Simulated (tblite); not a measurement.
# [C4H6]− (SMILES [CH2-][C]1CC1): GFN1-xTB

We compute energy and gradient of [C4H6]−. Input form: a Python script.

The calculation is run with tblite 0.8.0.

5 further runs of the same task are left out: 5 set aside as unsound or not needed.

## (1) The system as given

[C4H6]− has 10 atoms, charge -1, and is taken as a doublet. As SMILES, `[CH2-][C]1CC1`. The coordinates come from a GFN2-xTB relaxation. This is one conformer, not always the lowest.

Bond lengths: C1–C2 1.446 Å, C2–C3 1.491 Å, C2–C4 1.491 Å, C3–C4 1.511 Å, C1–H5 1.098 Å, C1–H6 1.098 Å, C3–H7 1.095 Å, C3–H8 1.100 Å, C4–H9 1.100 Å, C4–H10 1.095 Å. Some angles: C1–C2–C3 124.6°, C1–C2–C4 124.6°, C3–C2–C4 60.9°, C2–C3–C4 59.6°, C2–C4–C3 59.5°, C2–C1–H5 114.9°, C2–C1–H6 114.9°, C2–C3–H7 119.7°, C2–C3–H8 122.9°, C4–C3–H7 117.7°.

## (2) Energy and forces at GFN1-xTB

job.py

```python
import json
import numpy as np
from tblite.interface import Calculator

symbols = ["C", "C", "C", "C", "H", "H", "H", "H", "H", "H"]
numbers = np.array([6, 6, 6, 6, 1, 1, 1, 1, 1, 1])
positions = np.array([  # bohr
    [-1.936969, 1.731462, -1.695802],
    [-1.097326, 0.107525, 0.334878],
    [0.726978, -2.017831, 0.032617],
    [1.423625, 0.277960, 1.581550],
    [-3.345401, 0.886641, -2.963846],
    [-2.517625, 3.635209, -1.108646],
    [0.405762, -3.796554, 1.041126],
    [1.807183, -2.339897, -1.714189],
    [2.964640, 1.471416, 0.859485],
    [1.569115, 0.044106, 3.632847],
])

calc = Calculator("GFN1-xTB", numbers, positions, charge=-1, uhf=1)
calc.set("accuracy", 0.1)
sp = calc.singlepoint()

print(f"Energy: {sp.get('energy'):.8f} Eh")
eps = np.atleast_2d(sp.get("orbital-energies")) * 27.211386
occ = np.atleast_2d(sp.get("orbital-occupations"))
filled = occ.sum(axis=0) if eps.shape[0] == 1 else occ[0]
homo = np.nonzero(filled > 0.5)[0].max()
print(f"HOMO {eps[0, homo]:.4f} eV")
if homo + 1 < eps.shape[1]:
    print(f"LUMO {eps[0, homo + 1]:.4f} eV, gap {eps[0, homo + 1] - eps[0, homo]:.4f} eV")
mu = sp.get("dipole") * 2.541746
print(f"Dipole moment: {np.linalg.norm(mu):.4f} D, components " + " ".join(f"{c:.4f}" for c in mu))
q = sp.get("charges")
g = sp.get("gradient")
print("atom     charge      dE/dx        dE/dy        dE/dz   (Eh/bohr)")
for i, s in enumerate(symbols):
    print(f"{s:<2}{i + 1:<3} {q[i]:9.4f} {g[i, 0]:12.7f} {g[i, 1]:12.7f} {g[i, 2]:12.7f}")
print(f"gradient norm {np.linalg.norm(g):.6f} Eh/bohr")
out = {k: np.asarray(sp.get(k)).tolist() for k in ("energy", "gradient", "charges", "dipole", "orbital-energies", "orbital-occupations")}
out.update(symbols=symbols, positions=(positions * 0.529177210903).tolist())
json.dump(out, open("results.json", "w"))
```

Command:

```
$ python job.py
```

Log:

```text
------------------------------------------------------------
  cycle        total energy    energy error   density error
------------------------------------------------------------
      1     -11.72591252320  -1.1885432E+01   6.6766737E-01
      2     -11.74830737324  -2.2394850E-02   3.9461774E-01
      3     -11.74832813234  -2.0759107E-05   3.2668246E-02
      4     -11.74854387022  -2.1573787E-04   1.8190603E-03
      5     -11.74854835851  -4.4882922E-06   7.5287868E-04
      6     -11.74854873615  -3.7763690E-07   1.3747061E-04
      7     -11.74854873927  -3.1196326E-09   2.6511614E-05
      8     -11.74854873992  -6.4984285E-10   5.3502238E-06
      9     -11.74854873992  -6.4286354E-12   6.7203985E-07
------------------------------------------------------------

 total:                                   0.003 sec
Energy: -11.74854874 Eh
HOMO -0.8916 eV
LUMO 2.5009 eV, gap 3.3926 eV
Dipole moment: 3.1105 D, components 2.5510 -1.4617 1.0153
atom     charge      dE/dx        dE/dy        dE/dz   (Eh/bohr)
C 1     -0.3238    0.0042866   -0.0017805    0.0006684
C 2     -0.2139    0.0008708   -0.0014933    0.0017524
C 3     -0.0660   -0.0035976    0.0057360   -0.0001374
C 4     -0.0662   -0.0051999   -0.0000230   -0.0042059
H 5     -0.0618   -0.0022493    0.0000423   -0.0009626
H 6     -0.0619   -0.0017868    0.0017624    0.0001703
H 7     -0.0594    0.0010995   -0.0019666    0.0003323
H 8     -0.0439    0.0023106   -0.0016703   -0.0000357
H 9     -0.0438    0.0026686   -0.0004450    0.0009018
H 10    -0.0594    0.0015974   -0.0001620    0.0015164
gradient norm 0.012541 Eh/bohr
```

It took 0.16 s on 1 thread of Intel Xeon at 2.70GHz, shared host.

## (3) What came out

At GFN1-xTB:

| quantity | value |
| --- | --- |
| total energy | -11.74855 Eh |
| HOMO energy (as the program lists it) | -0.89 eV |
| LUMO energy (as the program lists it) | 2.50 eV |
| largest force on an atom | 0.348 eV/Å |

Mulliken charges run from -0.32 on C1 to -0.04 on H9. The largest force is 0.35 eV/Å: the shape isn't a stationary point for this species at this level.
